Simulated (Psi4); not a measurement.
# SiH2O2 (SMILES O[Si]O): MN15/aug-cc-pVDZ (sweep point 5), part 2 of 2

Psi4 1.11.

### 3 The doublet anion

job.in

```
memory 1.6 GB

molecule geom {
  -1 2
  O     -1.443200    -0.105600    -0.275000
  Si    -0.212000    -0.791300     0.567700
  O      1.036000     0.187500     0.068600
  H     -1.231900     0.648900    -0.836100
  H      1.901100    -0.013100     0.433400
  symmetry c1
}

set basis aug-cc-pVDZ
set reference uks
set puream true
set scf_type pk
set dft_radial_points 75
set dft_spherical_points 302
set maxiter 150

energy_value, wavefunction = energy("mn15", return_wfn=True)
```

Started as:

```
psi4 -i job.in -o job.out -n 1
```

job.out:

```text
Psi4 1.11 release

   => Loading Basis Set <=

    Name: AUG-CC-PVDZ
    Role: ORBITAL
    Keyword: BASIS

         ---------------------------------------------------------
                                   SCF
                              UKS Reference
                        1 Threads,   1525 MiB Core
         ---------------------------------------------------------

  ==> Geometry <==

    Molecular point group: c1
    Full point group: C1

    Geometry (in Angstrom), charge = -1, multiplicity = 2:

       Center              X                  Y                   Z               Mass
    ------------   -----------------  -----------------  -----------------  -----------------
         O           -1.253310611428     0.220095381311    -0.471431543937    15.994914619570
         SI          -0.022110611428    -0.465604618689     0.371268456063    27.976926534650
         O            1.225889388572     0.513195381311    -0.127831543937    15.994914619570
         H           -1.042010611428     0.974595381311    -1.032531543937     1.007825032230
         H            2.090989388572     0.312595381311     0.236968456063     1.007825032230

  Running in c1 symmetry.

  Rotational constants: A =      0.88367  B =      0.29831  C =      0.22302 [cm^-1]
  Rotational constants: A =  26491.62964  B =   8942.99920  C =   6685.96318 [MHz]
  Nuclear repulsion =  103.646253627355790

  Charge       = -1
  Multiplicity = 2
  Electrons    = 33
  Nalpha       = 17
  Nbeta        = 16

  ==> Algorithm <==

  SCF Algorithm Type is PK.
  DIIS enabled.
  MOM disabled.
  Fractional occupation disabled.
  Guess Type is SAD.
  Energy threshold   = 1.00e-06
  Density threshold  = 1.00e-06
  Integral threshold = 1.00e-12

  ==> Primary Basis <==

  Basis Set: AUG-CC-PVDZ
    Blend: AUG-CC-PVDZ
    Number of shells: 39
    Number of basis functions: 91
    Number of Cartesian functions: 97
    Spherical Harmonics?: true
    Max angular momentum: 2

  ==> DFT Potential <==

   => LibXC <=

    Version 7.1.2

   => Composite Functional: MN15 <=

   MN15 Hybrid Meta-GGA Exchange-Correlation Functional

    Deriv               =              1
    GGA                 =           TRUE
    Meta                =           TRUE

    Exchange Hybrid     =           TRUE
    MP2 Hybrid          =          FALSE

   => Exchange Functionals <=

    1.0000   XC_HYB_MGGA_X_MN15

   => Exact (HF) Exchange <=

    0.4400               HF

   => Correlation Functionals <=

    1.0000   XC_MGGA_C_MN15

   => LibXC Density Thresholds  <==

    XC_MGGA_C_MN15:  1.00E-15
    XC_HYB_MGGA_X_MN15:  1.00E-15

   => Molecular Quadrature <=

    Radial Scheme          =       TREUTLER
    Pruning Scheme         =           NONE
    Nuclear Scheme         =       TREUTLER

    Blocking Scheme        =         OCTREE
    BS radius alpha        =              1
    Pruning alpha          =              1
    Radial Points          =             75
    Spherical Points       =            302
    Total Points           =         110176
    Total Blocks           =            875
    Max Points             =            255
    Max Functions          =             91
    Weights Tolerance      =       1.00E-15

  ==> Integral Setup <==

  Using in-core PK algorithm.
   Calculation information:
      Number of atoms:                   5
      Number of AO shells:              39
      Number of primitives:            117
      Number of atomic orbitals:        97
      Number of basis functions:        91

      Integral cutoff                 1.00e-12
      Number of threads:                 1

  Performing in-core PK
  Using 17526782 doubles for integral storage.
  We computed 304356 shell quartets total.
  Whereas there are 304590 unique shell quartets.

  ==> DiskJK: Disk-Based J/K Matrices <==

    J tasked:                  Yes
    K tasked:                  Yes
    wK tasked:                  No
    Memory [MiB]:              523
    Schwarz Cutoff:          1E-12

  Cached 50.1% of DFT collocation blocks in 0.354 [GiB].

  Minimum eigenvalue in the overlap matrix is 8.8585999823E-04.
  Reciprocal condition number of the overlap matrix is 1.2217492205E-04.
    Using symmetric orthogonalization.

  ==> Pre-Iterations <==

  SCF Guess: Superposition of Atomic Densities via on-the-fly atomic UHF (no occupation information).

   -------------------------
    Irrep   Nso     Nmo
   -------------------------
     A         91      91
   -------------------------
    Total      91      91
   -------------------------

  ==> Iterations <==

                        Total Energy        Delta E     RMS |[F,P]|

   @UKS iter SAD:  -440.27826905276089   -4.40278e+02   0.00000e+00
   @UKS iter   1:  -440.48854547051820   -2.10276e-01   1.12304e-02 ADIIS/DIIS
   @UKS iter   2:  -439.48706135597683    1.00148e+00   1.99200e-02 ADIIS/DIIS
   @UKS iter   3:  -440.93211305872029   -1.44505e+00   6.37687e-04 ADIIS/DIIS
   @UKS iter   4:  -440.93767937811475   -5.56632e-03   4.56170e-04 ADIIS/DIIS
   @UKS iter   5:  -440.93861025365652   -9.30876e-04   2.45475e-04 ADIIS/DIIS
   @UKS iter   6:  -440.93885823784478   -2.47984e-04   1.01355e-04 ADIIS/DIIS
   @UKS iter   7:  -440.93891328749595   -5.50497e-05   3.66513e-05 DIIS
   @UKS iter   8:  -440.93892760150590   -1.43140e-05   9.65969e-06 DIIS
   @UKS iter   9:  -440.93892894968974   -1.34818e-06   3.35184e-06 DIIS
   @UKS iter  10:  -440.93892916717539   -2.17486e-07   9.30429e-07 DIIS
  Energy and wave function converged.

  ==> Post-Iterations <==

   Electrons on quadrature grid:
      Nalpha   =   17.0000445803 ; deviation = 4.458e-05
      Nbeta    =   15.9999975740 ; deviation = -2.426e-06
      Ntotal   =   33.0000421544 ; deviation = 4.215e-05

   @Spin Contamination Metric:   3.147367867E-03
   @S^2 Expected:                7.500000000E-01
   @S^2 Observed:                7.531473679E-01
   @S   Expected:                5.000000000E-01
   @S   Observed:                5.000000000E-01

    Orbital Energies [Eh]
    ---------------------

    Alpha Occupied:

       1A    -65.114590     2A    -18.664823     3A    -18.658823
       4A     -4.977999     5A     -3.506219     6A     -3.506052
       7A     -3.501129     8A     -0.888586     9A     -0.860298
      10A     -0.430437    11A     -0.390574    12A     -0.272984
      13A     -0.248255    14A     -0.239041    15A     -0.207223
      16A     -0.091694    17A      0.065218

    Alpha Virtual:

      18A      0.136688    19A      0.148120    20A      0.160814
      21A      0.175833    22A      0.180113    23A      0.215614
      24A      0.249912    25A      0.274143    26A      0.293150
      27A      0.307388    28A      0.316123    29A      0.324562
      30A      0.332825    31A      0.355125    32A      0.377114
      33A      0.392142    34A      0.392646    35A      0.430702
      36A      0.466245    37A      0.478193    38A      0.485052
      39A      0.505995    40A      0.509258    41A      0.510115
      42A      0.567197    43A      0.596928    44A      0.608368
      45A      0.644840    46A      0.678113    47A      0.697841
      48A      0.726506    49A      0.749410    50A      0.759051
      51A      0.773965    52A      0.789282    53A      0.878602
      54A      0.917590    55A      0.975919    56A      1.006987
      57A      1.076046    58A      1.086968    59A      1.151471
      60A      1.154662    61A      1.224800    62A      1.231487
      63A      1.241106    64A      1.303474    65A      1.397931
      66A      1.400982    67A      1.469292    68A      1.471096
      69A      1.528741    70A      1.646750    71A      1.693416
      72A      1.985201    73A      2.075006    74A      2.151818
      75A      2.207083    76A      2.324350    77A      2.337392
      78A      2.539493    79A      2.567694    80A      2.757234
      81A      2.793882    82A      3.407492    83A      3.426313
      84A      3.447531    85A      3.466930    86A      3.478255
      87A      3.488413    88A      3.513522    89A      3.528378
      90A      3.940194    91A      3.971639

    Beta Occupied:

       1A    -65.113452     2A    -18.663436     3A    -18.657528
       4A     -4.977143     5A     -3.505651     6A     -3.503092
       7A     -3.500812     8A     -0.885695     9A     -0.857476
      10A     -0.425846    11A     -0.388701    12A     -0.269180
      13A     -0.237236    14A     -0.237028    15A     -0.197055
      16A     -0.075289

    Beta Virtual:

      17A      0.141958    18A      0.151414    19A      0.151492
      20A      0.170219    21A      0.183339    22A      0.217738
      23A      0.226832    24A      0.251765    25A      0.277160
      26A      0.294279    27A      0.311171    28A      0.312389
      29A      0.319537    30A      0.323888    31A      0.350021
      32A      0.381828    33A      0.390561    34A      0.405284
      35A      0.422102    36A      0.466623    37A      0.471385
      38A      0.490151    39A      0.505971    40A      0.507128
      41A      0.525691    42A      0.577979    43A      0.601869
      44A      0.639090    45A      0.643348    46A      0.681311
      47A      0.701357    48A      0.738944    49A      0.776327
      50A      0.782744    51A      0.798804    52A      0.802823
      53A      0.904516    54A      0.937995    55A      0.975771
      56A      1.007859    57A      1.082158    58A      1.089823
      59A      1.155386    60A      1.159459    61A      1.231098
      62A      1.243435    63A      1.254406    64A      1.304017
      65A      1.409182    66A      1.415892    67A      1.470062
      68A      1.488595    69A      1.529155    70A      1.647627
      71A      1.691773    72A      1.984674    73A      2.074132
      74A      2.150052    75A      2.206702    76A      2.326834
      77A      2.340385    78A      2.543094    79A      2.571834
      80A      2.756433    81A      2.793750    82A      3.408595
      83A      3.428787    84A      3.447981    85A      3.467852
      86A      3.477975    87A      3.488773    88A      3.512438
      89A      3.528109    90A      3.936971    91A      3.968652

    Final Occupation by Irrep:
              A
    DOCC [    16 ]
    SOCC [     1 ]
    NA   [    17 ]
    NB   [    16 ]

  @UKS Final Energy:  -440.93892916717539

   => Energetics <=

    Nuclear Repulsion Energy =            103.6462536273557902
    One-Electron Energy =                -821.9238108376441687
    Two-Electron Energy =                 299.5254658604448537
    DFT Exchange-Correlation Energy =     -22.1868378173318703
    Empirical Dispersion Energy =           0.0000000000000000
    VV10 Nonlocal Energy =                  0.0000000000000000
    Total Energy =                       -440.9389291671753881

  UHF NO Occupations:
  HONO-2 :   15  A 1.9997265
  HONO-1 :   16  A 1.9989743
  HONO-0 :   17  A 1.0000000
  LUNO+0 :   18  A 0.0010257
  LUNO+1 :   19  A 0.0002735
  LUNO+2 :   20  A 0.0001432
  LUNO+3 :   21  A 0.0000701

Computation Completed

Properties will be evaluated at   0.000000,   0.000000,   0.000000 [a0]

Properties computed using the SCF density matrix

 Multipole Moments:

 ------------------------------------------------------------------------------------
     Multipole            Electronic (a.u.)      Nuclear  (a.u.)        Total (a.u.)
 ------------------------------------------------------------------------------------

 L = 1.  Multiply by 2.5417464519 to convert [e a0] to [Debye]
 Dipole X            :         -0.3808371            0.9827718            0.6019347
 Dipole Y            :          0.1844198            1.2000747            1.3844946
 Dipole Z            :         -0.2376290           -0.7406014           -0.9782305
 Magnitude           :                                                    1.7989123

 ------------------------------------------------------------------------------------

	total time  =         14 seconds =       0.23 minutes

    Psi4 run time: 0:00:14.24
```

It took 15 s on 1 thread of Intel Xeon Platinum 8488C (Sapphire Rapids), shared host; peak memory 0.78 GiB.

### 4 Outcome

The summary covers parts 1 to 2.

At MN15/aug-cc-pVDZ (sweep point 5):

| quantity | value |
| --- | --- |
| singlet SiH2O2: total energy | -440.95749 Eh |
| singlet SiH2O2: dipole moment | 1.80 D |
| singlet SiH2O2: HOMO energy | -7.72 eV |
| singlet SiH2O2: LUMO energy | -0.71 eV |
| singlet SiH2O2: HOMO–LUMO gap | 7.01 eV |
| doublet anion: total energy | -440.93893 Eh |
| doublet anion: HOMO energy (highest over α and β) | 1.77 eV |
| doublet anion: LUMO energy (lowest over α and β) | 3.72 eV |
| doublet anion: ⟨S²⟩ | 0.753 |
| vertical electron affinity (to the doublet anion) | -0.505 eV |

**Reading.** The anion lies 0.50 eV (48.7 kJ/mol) above the neutral: the electron isn't bound at this level, and such a value depends on the basis. The HOMO (doublet anion) lies at positive energy, 1.77 eV; only total energies tell whether the electron is bound.
